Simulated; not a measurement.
Two isomers of C4H5F: A = `C=CC(=C)F`, B = `CC1(F)C=C1`.

Isolated molecules relaxed with PBE0-D4/def2-TZVP; ΔE leaves out vibrations. CCSD(T)/CBS is the MP2 limit (def2-TZVPP, def2-QZVPP) plus CCSD(T) − MP2 in def2-TZVPP, frozen cores. DFT in def2-TZVPP. B3LYP here is the variant with VWN-RPA as its local correlation; programs differ in this. Each species was taken in one conformer, which may not be the lowest.

(1) Which isomer does CCSD(T)/CBS put lower? Give the gap. (Best estimate.)

(2) Give E(B) − E(A) in kcal/mol with PBE-D4, CCSD(T)/def2-SVP, PBE0-D4, HF/def2-TZVPP, B3LYP-D4, ωB97M-V, r2SCAN-D4. (Estimate.)

(3) Does the order hold for the free energy at 298.15 K (harmonic terms from PBE0-D4)? (Estimate.)

Largest T1 diagnostic: 0.012.

Results:

(1) The program gave: A, by 27.7 kcal/mol.

(2) The program gave: PBE-D4 26.7, CCSD(T)/def2-SVP 27.6, PBE0-D4 25.4, HF/def2-TZVPP 31.5, B3LYP-D4 30.7, ωB97M-V 26.1, r2SCAN-D4 27.8. None reverses the order clearly.

(3) The calculation gave: Yes: G(B) − G(A) = +27.2 kcal/mol, for one conformer each.

From PBE to PBE0 (25 % exact exchange), in def2-TZVPP and without D4, E(B) − E(A) moves by −1.3 kcal/mol. In def2-TZVPP, CCSD(T) changes the Hartree–Fock value by −2.9 kcal/mol (the triples alone add +0.3 kcal/mol) and MP2 changes it by −6.1 kcal/mol.

Wall-clock times of runs on species here (10 atoms): PBE-D4/def2-TZVPP single point (2 runs), 1.8 to 3.6 s each; CCSD(T)/def2-SVP single point (2 runs), 3.6 to 7 s each; PBE0-D4/def2-TZVP relaxation (2 runs), 15 to 30 s each; PBE0-D4/def2-TZVP vibrational analysis (2 runs), 92 s to 3.4 min each. They ran on 2 to 4 threads of Arm Neoverse V1. The hosts were shared with other jobs. The program was a development build.
